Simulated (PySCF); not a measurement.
# C5H5F: core binding energies at several levels of theory, part 3 of 4

PySCF 2.14.0. Atoms count from 0.

### Step 7. X-ray photoelectron lines: HF, X2C

Job settings and geometry (Å):

```
{"job": {"kind": "xps", "xc": "HF"}, "charge": 0, "multiplicity": 1}
C      2.521092     0.452604     0.165559
C      1.613100    -0.327044    -0.439301
C      0.205376    -0.212914    -0.278208
C     -1.001693    -0.141685    -0.155865
C     -2.445388    -0.039013    -0.002139
F     -3.108743    -1.033603    -0.672053
H      2.223595     1.253939     0.846827
H      3.588423     0.303238    -0.009551
H      1.949237    -1.121738    -1.116006
H     -2.713341    -0.097257     1.067826
H     -2.793827     0.937710    -0.382734
```

Method: delta-SCF UKS HF, pcX-2 on the ionised atom, pcseg-1 elsewhere, spin-free X2C.

Output:

```text
ground state, core basis on atom 0 (C), 140 functions
  cycle   1  E = -291.58341274  |g| = 6.07e-01
  cycle   2  E = -291.67235231  |g| = 3.09e-01
  cycle   3  E = -291.69026553  |g| = 7.36e-02
  cycle   4  E = -291.69187976  |g| = 2.37e-02
  cycle   5  E = -291.69203055  |g| = 6.87e-03
  cycle   6  E = -291.69204556  |g| = 2.27e-03
  cycle   7  E = -291.69204892  |g| = 8.67e-04
  cycle   8  E = -291.69204979  |g| = 4.17e-04
  E(ground) = -291.69204979 Eh
hole in C 1s of atom 0
  cycle   1  E = -280.43287617  |g| = 1.49e+00
  cycle   2  E = -280.73402950  |g| = 9.00e-01
  cycle   3  E = -281.00987282  |g| = 1.22e-01
  cycle   4  E = -281.01858576  |g| = 3.76e-02
  cycle   5  E = -281.02005836  |g| = 2.42e-02
  cycle   6  E = -281.02121084  |g| = 1.64e-02
  cycle   7  E = -281.02202028  |g| = 1.16e-02
  cycle   8  E = -281.02268487  |g| = 9.17e-03
  cycle   9  E = -281.02328915  |g| = 7.00e-03
  cycle  10  E = -281.02370028  |g| = 5.46e-03
  cycle  11  E = -281.02396975  |g| = 4.57e-03
  cycle  12  E = -281.02416142  |g| = 3.88e-03
  cycle  13  E = -281.02433308  |g| = 3.10e-03
  cycle  14  E = -281.02447341  |g| = 2.12e-03
  cycle  15  E = -281.02452634  |g| = 1.46e-03
  cycle  16  E = -281.02454568  |g| = 1.01e-03
  cycle  17  E = -281.02455487  |g| = 5.93e-04
  cycle  18  E = -281.02455784  |g| = 3.51e-04
  E(ion) = -281.02455784 Eh   <S^2> = 1.0527   hole on atom = 1.000   binding energy = 290.277 eV
ground state, core basis on atom 1 (C), 140 functions
  cycle   1  E = -291.69370620  |g| = 2.74e-02
  cycle   2  E = -291.69378913  |g| = 6.98e-03
  cycle   3  E = -291.69379773  |g| = 4.70e-03
  cycle   4  E = -291.69380309  |g| = 7.23e-04
  cycle   5  E = -291.69380330  |g| = 3.05e-04
  E(ground) = -291.69380330 Eh
hole in C 1s of atom 1
  cycle   1  E = -280.41959563  |g| = 1.50e+00
  cycle   2  E = -280.71215572  |g| = 8.79e-01
  cycle   3  E = -280.97144182  |g| = 1.67e-01
  cycle   4  E = -280.98356225  |g| = 6.43e-02
  cycle   5  E = -280.98603872  |g| = 2.47e-02
  cycle   6  E = -280.98726820  |g| = 1.88e-02
  cycle   7  E = -280.98867328  |g| = 1.57e-02
  cycle   8  E = -280.99021099  |g| = 1.42e-02
  cycle   9  E = -280.99183156  |g| = 1.20e-02
  cycle  10  E = -280.99359087  |g| = 9.28e-03
  cycle  11  E = -280.99404480  |g| = 8.01e-03
  cycle  12  E = -280.99469374  |g| = 6.23e-03
  cycle  13  E = -280.99497534  |g| = 5.64e-03
  cycle  14  E = -280.99526625  |g| = 3.51e-03
  cycle  15  E = -280.99534762  |g| = 2.61e-03
  cycle  16  E = -280.99542395  |g| = 1.44e-03
  cycle  17  E = -280.99543278  |g| = 8.54e-04
  cycle  18  E = -280.99543612  |g| = 4.70e-04
  E(ion) = -280.99543612 Eh   <S^2> = 1.2738   hole on atom = 1.000   binding energy = 291.117 eV
ground state, core basis on atom 2 (C), 140 functions
  cycle   1  E = -291.69734379  |g| = 3.19e-02
  cycle   2  E = -291.69748057  |g| = 5.52e-03
  cycle   3  E = -291.69748989  |g| = 2.54e-03
  cycle   4  E = -291.69749160  |g| = 5.47e-04
  cycle   5  E = -291.69749178  |g| = 2.86e-04
  E(ground) = -291.69749178 Eh
hole in C 1s of atom 2
  cycle   1  E = -280.44295228  |g| = 1.50e+00
  cycle   2  E = -280.65784708  |g| = 9.94e-01
  cycle   3  E = -280.98531857  |g| = 2.27e-01
  cycle   4  E = -281.00707101  |g| = 6.22e-02
  cycle   5  E = -281.00976970  |g| = 2.83e-02
  cycle   6  E = -281.01162503  |g| = 2.61e-02
  cycle   7  E = -281.01436797  |g| = 2.46e-02
  cycle   8  E = -281.01907016  |g| = 2.21e-02
  cycle   9  E = -281.02452280  |g| = 1.54e-02
  cycle  10  E = -281.02434614  |g| = 1.78e-02
  cycle  11  E = -281.02522017  |g| = 1.55e-02
  cycle  12  E = -281.02753244  |g| = 9.92e-03
  cycle  13  E = -281.02827264  |g| = 2.96e-03
  cycle  14  E = -281.02825556  |g| = 2.93e-03
  cycle  15  E = -281.02823524  |g| = 3.05e-03
  cycle  16  E = -281.02828969  |g| = 7.33e-04
  cycle  17  E = -281.02829164  |g| = 3.85e-04
  E(ion) = -281.02829164 Eh   <S^2> = 1.5222   hole on atom = 1.000   binding energy = 290.324 eV
ground state, core basis on atom 3 (C), 140 functions
  cycle   1  E = -291.69805499  |g| = 2.89e-02
  cycle   2  E = -291.69813639  |g| = 1.22e-02
  cycle   3  E = -291.69816472  |g| = 6.14e-03
  cycle   4  E = -291.69817352  |g| = 3.77e-04
  E(ground) = -291.69817352 Eh
hole in C 1s of atom 3
  cycle   1  E = -280.44996648  |g| = 1.50e+00
  cycle   2  E = -280.66497843  |g| = 1.01e+00
  cycle   3  E = -281.00751750  |g| = 2.05e-01
  cycle   4  E = -281.02586956  |g| = 5.95e-02
  cycle   5  E = -281.02843820  |g| = 2.83e-02
  cycle   6  E = -281.03022576  |g| = 2.42e-02
  cycle   7  E = -281.03262464  |g| = 2.15e-02
  cycle   8  E = -281.03677446  |g| = 1.68e-02
  cycle   9  E = -281.03936906  |g| = 9.90e-03
  cycle  10  E = -281.03967380  |g| = 9.05e-03
  cycle  11  E = -281.04019658  |g| = 7.41e-03
  cycle  12  E = -281.04084728  |g| = 5.81e-03
  cycle  13  E = -281.04121575  |g| = 2.38e-03
  cycle  14  E = -281.04120978  |g| = 1.55e-03
  cycle  15  E = -281.04123083  |g| = 6.76e-04
  cycle  16  E = -281.04123169  |g| = 4.64e-04
  E(ion) = -281.04123169 Eh   <S^2> = 1.3516   hole on atom = 1.000   binding energy = 289.990 eV
ground state, core basis on atom 4 (C), 140 functions
  cycle   1  E = -291.69606246  |g| = 3.19e-02
  cycle   2  E = -291.69620089  |g| = 6.73e-03
  cycle   3  E = -291.69621195  |g| = 3.27e-03
  cycle   4  E = -291.69621440  |g| = 7.50e-04
  cycle   5  E = -291.69621462  |g| = 4.11e-04
  E(ground) = -291.69621462 Eh
hole in C 1s of atom 4
  cycle   1  E = -280.34586847  |g| = 1.48e+00
  cycle   2  E = -280.66691673  |g| = 8.05e-01
  cycle   3  E = -280.87206934  |g| = 1.75e-01
  cycle   4  E = -280.88374592  |g| = 6.09e-02
  cycle   5  E = -280.88565579  |g| = 2.10e-02
  cycle   6  E = -280.88623208  |g| = 1.44e-02
  cycle   7  E = -280.88668351  |g| = 9.03e-03
  cycle   8  E = -280.88695413  |g| = 5.08e-03
  cycle   9  E = -280.88705164  |g| = 3.92e-03
  cycle  10  E = -280.88712111  |g| = 3.53e-03
[... 30 cycles left out ...]
  cycle  41  E = -280.88672874  |g| = 8.51e-04
  cycle  42  E = -280.88672760  |g| = 8.40e-04
  cycle  43  E = -280.88676620  |g| = 1.02e-03
  cycle  44  E = -280.88670524  |g| = 8.93e-04
  cycle  45  E = -280.88671078  |g| = 8.60e-04
  cycle  46  E = -280.88669250  |g| = 9.56e-04
  cycle  47  E = -280.88668826  |g| = 9.60e-04
  cycle  48  E = -280.88673565  |g| = 8.97e-04
  cycle  49  E = -280.88671686  |g| = 8.61e-04
  cycle  50  E = -280.88670603  |g| = 8.69e-04
hole again with damping 0.5
  cycle   1  E = -280.34586847  |g| = 1.48e+00
  cycle   2  E = -280.66691673  |g| = 8.05e-01
  cycle   3  E = -280.87924557  |g| = 1.19e-01
  cycle   4  E = -280.88381761  |g| = 4.96e-02
  cycle   5  E = -280.88480824  |g| = 3.17e-02
  cycle   6  E = -280.88575898  |g| = 1.89e-02
  cycle   7  E = -280.88633065  |g| = 1.30e-02
  cycle   8  E = -280.88683757  |g| = 6.77e-03
  cycle   9  E = -280.88699915  |g| = 4.69e-03
  cycle  10  E = -280.88706946  |g| = 3.86e-03
[... 60 cycles left out ...]
  cycle  71  E = -280.88673555  |g| = 9.42e-04
  cycle  72  E = -280.88673176  |g| = 9.34e-04
  cycle  73  E = -280.88674064  |g| = 9.42e-04
  cycle  74  E = -280.88674050  |g| = 9.54e-04
  cycle  75  E = -280.88674798  |g| = 9.84e-04
  cycle  76  E = -280.88674512  |g| = 9.83e-04
  cycle  77  E = -280.88673264  |g| = 9.36e-04
  cycle  78  E = -280.88651929  |g| = 2.76e-03
  cycle  79  E = -280.88670432  |g| = 9.11e-04
  cycle  80  E = -280.88667591  |g| = 9.93e-04
hole again, all orbitals by overlap
  cycle   1  E = -280.34586847  |g| = 1.48e+00
  cycle   2  E = -280.66691673  |g| = 8.05e-01
  cycle   3  E = -280.87924557  |g| = 1.19e-01
  cycle   4  E = -280.88381761  |g| = 4.96e-02
  cycle   5  E = -280.88480824  |g| = 3.17e-02
  cycle   6  E = -280.88575898  |g| = 1.89e-02
  cycle   7  E = -280.88633065  |g| = 1.30e-02
  cycle   8  E = -280.88683757  |g| = 6.77e-03
  cycle   9  E = -280.88699915  |g| = 4.69e-03
  cycle  10  E = -280.88706946  |g| = 3.86e-03
[... 60 cycles left out ...]
  cycle  71  E = -280.88673555  |g| = 9.42e-04
  cycle  72  E = -280.88673176  |g| = 9.34e-04
  cycle  73  E = -280.88674064  |g| = 9.42e-04
  cycle  74  E = -280.88674050  |g| = 9.54e-04
  cycle  75  E = -280.88674798  |g| = 9.84e-04
  cycle  76  E = -280.88674512  |g| = 9.83e-04
  cycle  77  E = -280.88673264  |g| = 9.36e-04
  cycle  78  E = -280.88651929  |g| = 2.76e-03
  cycle  79  E = -280.88670432  |g| = 9.11e-04
  cycle  80  E = -280.88667591  |g| = 9.93e-04
  E(ion) = -280.88667591 Eh   <S^2> = 0.8969   hole on atom = 1.000   binding energy = 294.143 eV
ground state, core basis on atom 5 (F), 140 functions
  cycle   1  E = -291.74628904  |g| = 3.86e-02
  cycle   2  E = -291.74637379  |g| = 8.40e-03
  cycle   3  E = -291.74638219  |g| = 4.74e-03
  cycle   4  E = -291.74638547  |g| = 6.57e-04
  cycle   5  E = -291.74638565  |g| = 3.94e-04
  E(ground) = -291.74638565 Eh
hole in F 1s of atom 5
  cycle   1  E = -265.43291814  |g| = 2.56e+00
  cycle   2  E = -266.09844366  |g| = 1.18e+00
  cycle   3  E = -266.32641158  |g| = 8.68e-02
  cycle   4  E = -266.32861976  |g| = 2.70e-02
  cycle   5  E = -266.32896711  |g| = 1.51e-02
  cycle   6  E = -266.32912727  |g| = 4.43e-03
  cycle   7  E = -266.32914882  |g| = 1.69e-03
  cycle   8  E = -266.32915367  |g| = 1.06e-03
  cycle   9  E = -266.32915730  |g| = 8.49e-04
  cycle  10  E = -266.32916043  |g| = 7.44e-04
  cycle  11  E = -266.32916532  |g| = 6.21e-04
  cycle  12  E = -266.32916971  |g| = 5.40e-04
  cycle  13  E = -266.32917194  |g| = 5.19e-04
  cycle  14  E = -266.32917312  |g| = 5.20e-04
  cycle  15  E = -266.32917314  |g| = 5.20e-04
  cycle  16  E = -266.32917311  |g| = 5.20e-04
  cycle  17  E = -266.32917293  |g| = 5.19e-04
  cycle  18  E = -266.32917248  |g| = 5.15e-04
  cycle  19  E = -266.32917026  |g| = 4.86e-04
  E(ion) = -266.32917026 Eh   <S^2> = 0.7636   hole on atom = 1.000   binding energy = 691.638 eV
```

Run time: 48 s. Hardware: 1 thread of Arm Neoverse V2, shared host; peak memory 0.51 GiB.

Diagnosis: The run did not converge. Numbers from the part that failed are no properties of the molecule.

### Step 8. Core-electron binding energies: SCAN, X2C

Settings changed since step 7:

```diff
@@ -1,2 +1,2 @@
-{"job": {"kind": "xps", "xc": "HF"}, "charge": 0, "multiplicity": 1}
+{"job": {"kind": "xps", "basis": "pcX-1"}, "charge": 0, "multiplicity": 1}
 C      2.521092     0.452604     0.165559
```

Level: delta-SCF UKS SCAN, pcX-1 on the ionised atom, pcseg-1 elsewhere, spin-free X2C.

Output:

```text
ground state, core basis on atom 0 (C), 119 functions
  cycle   1  E = -293.19374333  |g| = 5.20e-01
  cycle   2  E = -293.14681836  |g| = 7.38e-01
  cycle   3  E = -293.24374983  |g| = 1.86e-01
  cycle   4  E = -293.25096348  |g| = 8.39e-02
  cycle   5  E = -293.25267313  |g| = 2.60e-02
  cycle   6  E = -293.25283579  |g| = 4.84e-03
  cycle   7  E = -293.25283877  |g| = 3.29e-03
  cycle   8  E = -293.25284298  |g| = 7.53e-04
  cycle   9  E = -293.25284274  |g| = 2.56e-04
  E(ground) = -293.25847560 Eh
hole in C 1s of atom 0
  cycle   1  E = -281.99399716  |g| = 1.50e+00
  cycle   2  E = -280.69715660  |g| = 2.01e+00
  cycle   3  E = -282.28212178  |g| = 7.06e-01
  cycle   4  E = -282.37824966  |g| = 5.93e-01
  cycle   5  E = -282.56784912  |g| = 1.66e-01
  cycle   6  E = -282.57989323  |g| = 5.92e-02
  cycle   7  E = -282.58128041  |g| = 1.50e-02
  cycle   8  E = -282.58139498  |g| = 6.88e-03
  cycle   9  E = -282.58143709  |g| = 4.02e-03
  cycle  10  E = -282.58145818  |g| = 2.31e-03
  cycle  11  E = -282.58147346  |g| = 1.07e-03
  cycle  12  E = -282.58147806  |g| = 6.49e-04
  cycle  13  E = -282.58147773  |g| = 4.45e-04
  E(ion) = -282.58698422 Eh   <S^2> = 0.7970   hole on atom = 1.000   binding energy = 290.386 eV
ground state, core basis on atom 1 (C), 119 functions
  cycle   1  E = -293.25280388  |g| = 5.88e-02
  cycle   2  E = -293.24915050  |g| = 1.25e-01
  cycle   3  E = -293.25366111  |g| = 8.91e-03
  cycle   4  E = -293.25366989  |g| = 8.36e-03
  cycle   5  E = -293.25368479  |g| = 3.42e-03
  cycle   6  E = -293.25368912  |g| = 6.84e-04
  cycle   7  E = -293.25368882  |g| = 1.90e-04
  E(ground) = -293.25953281 Eh
hole in C 1s of atom 1
  cycle   1  E = -281.97278289  |g| = 1.51e+00
  cycle   2  E = -278.94653096  |g| = 2.47e+00
  cycle   3  E = -281.74740452  |g| = 1.18e+00
  cycle   4  E = -282.46105688  |g| = 4.17e-01
  cycle   5  E = -282.47787553  |g| = 3.62e-01
  cycle   6  E = -282.53490185  |g| = 1.15e-01
  cycle   7  E = -282.54107932  |g| = 2.98e-02
  cycle   8  E = -282.54150454  |g| = 1.94e-02
  cycle   9  E = -282.54185834  |g| = 8.08e-03
  cycle  10  E = -282.54210195  |g| = 7.60e-03
  cycle  11  E = -282.54237028  |g| = 6.72e-03
  cycle  12  E = -282.54259502  |g| = 4.73e-03
  cycle  13  E = -282.54262928  |g| = 1.98e-03
  cycle  14  E = -282.54263800  |g| = 1.45e-03
  cycle  15  E = -282.54264455  |g| = 8.41e-04
  cycle  16  E = -282.54264571  |g| = 4.76e-04
  E(ion) = -282.54766852 Eh   <S^2> = 0.8924   hole on atom = 1.000   binding energy = 291.485 eV
ground state, core basis on atom 2 (C), 119 functions
  cycle   1  E = -293.25394769  |g| = 4.39e-02
  cycle   2  E = -293.25248289  |g| = 8.54e-02
  cycle   3  E = -293.25424931  |g| = 2.21e-02
  cycle   4  E = -293.25438080  |g| = 5.97e-03
  cycle   5  E = -293.25438595  |g| = 3.97e-03
  cycle   6  E = -293.25439138  |g| = 4.68e-04
  E(ground) = -293.26079690 Eh
hole in C 1s of atom 2
  cycle   1  E = -281.99393484  |g| = 1.51e+00
  cycle   2  E = -280.64382256  |g| = 2.12e+00
  cycle   3  E = -282.30120927  |g| = 7.46e-01
  cycle   4  E = -282.48533917  |g| = 3.97e-01
  cycle   5  E = -282.54846695  |g| = 1.83e-01
  cycle   6  E = -282.56393965  |g| = 7.96e-02
  cycle   7  E = -282.56711004  |g| = 2.28e-02
  cycle   8  E = -282.56759253  |g| = 1.21e-02
  cycle   9  E = -282.56790033  |g| = 9.45e-03
  cycle  10  E = -282.56815602  |g| = 6.77e-03
  cycle  11  E = -282.56835854  |g| = 4.14e-03
  cycle  12  E = -282.56846204  |g| = 2.77e-03
  cycle  13  E = -282.56849895  |g| = 1.83e-03
  cycle  14  E = -282.56851343  |g| = 1.05e-03
  cycle  15  E = -282.56851605  |g| = 3.84e-04
  E(ion) = -282.57361878 Eh   <S^2> = 0.8927   hole on atom = 1.000   binding energy = 290.813 eV
ground state, core basis on atom 3 (C), 119 functions
  cycle   1  E = -293.25377694  |g| = 6.40e-02
  cycle   2  E = -293.24658124  |g| = 1.76e-01
  cycle   3  E = -293.25470245  |g| = 1.17e-02
  cycle   4  E = -293.25473844  |g| = 4.13e-03
  cycle   5  E = -293.25474335  |g| = 1.52e-03
  cycle   6  E = -293.25474206  |g| = 4.73e-04
  E(ground) = -293.26130080 Eh
hole in C 1s of atom 3
  cycle   1  E = -281.99961356  |g| = 1.51e+00
  cycle   2  E = -280.42441848  |g| = 2.19e+00
  cycle   3  E = -282.29325806  |g| = 7.22e-01
  cycle   4  E = -282.49746844  |g| = 3.79e-01
  cycle   5  E = -282.57207558  |g| = 1.24e-01
  cycle   6  E = -282.57967216  |g| = 4.84e-02
  cycle   7  E = -282.58096286  |g| = 1.44e-02
  cycle   8  E = -282.58116819  |g| = 1.29e-02
  cycle   9  E = -282.58133504  |g| = 7.16e-03
  cycle  10  E = -282.58150484  |g| = 5.97e-03
  cycle  11  E = -282.58155693  |g| = 3.26e-03
  cycle  12  E = -282.58157814  |g| = 1.87e-03
  cycle  13  E = -282.58158662  |g| = 1.07e-03
  cycle  14  E = -282.58159205  |g| = 6.94e-04
  cycle  15  E = -282.58159421  |g| = 3.23e-04
  E(ion) = -282.58679030 Eh   <S^2> = 0.8589   hole on atom = 1.000   binding energy = 290.468 eV
ground state, core basis on atom 4 (C), 119 functions
  cycle   1  E = -293.25259219  |g| = 4.62e-02
  cycle   2  E = -293.25081323  |g| = 9.28e-02
  cycle   3  E = -293.25289858  |g| = 2.61e-02
  cycle   4  E = -293.25307542  |g| = 4.92e-03
  cycle   5  E = -293.25307989  |g| = 2.67e-03
  cycle   6  E = -293.25307979  |g| = 4.02e-04
  E(ground) = -293.25789677 Eh
hole in C 1s of atom 4
  cycle   1  E = -281.90328936  |g| = 1.50e+00
  cycle   2  E = -278.69352148  |g| = 2.59e+00
  cycle   3  E = -278.28230703  |g| = 2.30e+00
  cycle   4  E = -282.37225537  |g| = 4.63e-01
  cycle   5  E = -282.39738424  |g| = 3.43e-01
  cycle   6  E = -282.43476921  |g| = 1.78e-01
  cycle   7  E = -282.45033949  |g| = 2.66e-02
  cycle   8  E = -282.45069859  |g| = 9.96e-03
  cycle   9  E = -282.45075056  |g| = 6.92e-03
  cycle  10  E = -282.45078556  |g| = 4.34e-03
  cycle  11  E = -282.45080530  |g| = 2.33e-03
  cycle  12  E = -282.45081893  |g| = 1.56e-03
  cycle  13  E = -282.45083315  |g| = 1.28e-03
  cycle  14  E = -282.45084452  |g| = 1.16e-03
  cycle  15  E = -282.45086316  |g| = 8.59e-04
  cycle  16  E = -282.45086879  |g| = 7.87e-04
  cycle  17  E = -282.45087433  |g| = 7.72e-04
  cycle  18  E = -282.45088350  |g| = 7.10e-04
  cycle  19  E = -282.45088859  |g| = 5.14e-04
  cycle  20  E = -282.45088997  |g| = 3.70e-04
  E(ion) = -282.45636533 Eh   <S^2> = 0.7877   hole on atom = 1.000   binding energy = 293.925 eV
ground state, core basis on atom 5 (F), 119 functions
  cycle   1  E = -293.24858816  |g| = 4.41e-02
  cycle   2  E = -293.24837331  |g| = 4.41e-02
  cycle   3  E = -293.24870946  |g| = 2.47e-02
  cycle   4  E = -293.24882446  |g| = 1.25e-02
  cycle   5  E = -293.24886495  |g| = 2.71e-03
  cycle   6  E = -293.24886701  |g| = 3.53e-04
  E(ground) = -293.25629801 Eh
hole in F 1s of atom 5
  cycle   1  E = -266.91666678  |g| = 2.57e+00
  cycle   2  E = -265.33168338  |g| = 2.51e+00
  cycle   3  E = -265.72057228  |g| = 1.74e+00
  cycle   4  E = -267.65084645  |g| = 5.44e-01
  cycle   5  E = -267.64362125  |g| = 5.05e-01
  cycle   6  E = -267.78889669  |g| = 9.31e-02
  cycle   7  E = -267.79175288  |g| = 4.99e-02
  cycle   8  E = -267.79297862  |g| = 2.16e-02
  cycle   9  E = -267.79320965  |g| = 8.61e-03
  cycle  10  E = -267.79325121  |g| = 1.71e-03
  cycle  11  E = -267.79325333  |g| = 3.74e-04
  E(ion) = -267.80617110 Eh   <S^2> = 0.7575   hole on atom = 1.000   binding energy = 692.533 eV
```

Run time: 23 s. Hardware: 1 thread of Arm Neoverse V2, shared host; peak memory 0.51 GiB.

The holes in one table. −ε is the ground-state orbital energy:

| hole | stands for | environment | ΔSCF (eV) | −ε (eV) | ⟨S²⟩ |
| --- | --- | --- | --- | --- | --- |
| C1s on C0 | C0 | terminal =CH2 carbon | 290.39 | 274.0 | 0.797 |
| C1s on C1 | C1 | alkene CH | 291.48 (doubtful) | 274.6 | 0.892 |
| C1s on C2 | C2 | alkyne carbon | 290.81 (doubtful) | 274.0 | 0.893 |
| C1s on C3 | C3 | alkyne carbon | 290.47 (doubtful) | 273.9 | 0.859 |
| C1s on C4 | C4 | propargylic sp3 CH2 bonded to F | 293.92 | 276.5 | 0.788 |
| F1s on F5 | F5 | fluorine on an sp3 carbon | 692.53 | 666.0 | 0.758 |

Doubtful: the ion did not converge, its hole moved, or its ⟨S²⟩ is well above 0.75.

[end of part 3 of 4]
